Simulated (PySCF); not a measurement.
## Peak assignment

Atom-mapped SMILES (the numbers label the heavy atoms): `[CH3:1][C@@H:2]1[CH:3]=[CH:4][C@H:5]1[F:6]`. Each H is labelled by its parent atom.

[PySCF 2.14.0 with density-fitted response routines: structure optimised with GFN2-xTB; J: B3LYP/pcJ-1 (spin–dipole term only in couplings to heteroatoms); NMR shieldings at PBE0/pcSseg-1/GIAO; no solvent; rapidly exchanging positions averaged; relativity neglected; single conformer]

References, each an isolated molecule treated in the same way: TMS for ¹³C, ¹H.

(1) Assign these signals to the numbered atoms. ¹³C{¹H} NMR (computed): δ 154.0 (CH, d, J = 16.7 Hz), 144.5 (CH, d, J = 17.0 Hz), 96.1 (CH, d, J = 270.8 Hz), 50.5 (CH, d, J = 19.3 Hz), 18.8 (CH3).

(2) Assign these signals to the numbered atoms. ¹H NMR (600 MHz, computed): δ 6.65 (ddt, J = 5.7, 3.4, 1.3 Hz, 1H), 6.40 (ddd, J = 3.4, 1.5, 1.0 Hz, 1H), 4.93 (dd, J = 62.5, 1.2 Hz, 1H), 3.00 (dqt, J = 7.5, 7.5, 1.5 Hz, 1H), 1.18 (dd, J = 7.5, 1.6 Hz, 3H).

Answers

(1) 
```tsv
δ (ppm)	atoms	environment	reason
154.0	C3	alkene CH	an sp2 carbon of a C=C bond
144.5	C4	alkene CH	–
96.1	C5	allylic sp3 CH bonded to F	deshielded by the electronegative neighbour
50.5	C2	allylic sp3 CH	a saturated carbon with 3 carbon neighbours and no heteroatom attached
18.8	C1	methyl carbon	aliphatic region, no heteroatom directly attached
```

(2) 
```tsv
δ (ppm)	atoms	environment	reason
6.65	H(C3)	hydrogen on an alkene CH	olefinic region
6.40	H(C4)	hydrogen on an alkene CH	–
4.93	H(C5)	hydrogen on an allylic sp3 CH bonded to F	its carbon carries F, hence the downfield position
3.00	H(C2)	hydrogen on an allylic sp3 CH	allylic position
1.18	H(C1)	hydrogen on a methyl carbon	–
```

Common functionals overestimate the size of one-bond C–F couplings by tens of Hz; these are unscaled. Splittings below 1 Hz are ignored in the labels, and close J values are merged. Unscaled 3J(H,H) at this level run about 10 % above measured values. Shifts are as computed. Against solution values, carbons near 30 ppm lie about +3 ppm off and those near 130 ppm about +5 ppm. Of 1211 compounds with measured shifts, 218 miss one by over three times the rms of a fit or turn the order of signals round; such compounds aren't used in these exercises.

Wall times with 13 atoms in the input: PBE0/pcSseg-1 NMR shielding, 12 s; B3LYP/pcJ-1 indirect spin-spin coupling, 38 s. They ran on one thread (processor not recorded). The times give a sense of scale, and aren't a controlled comparison.
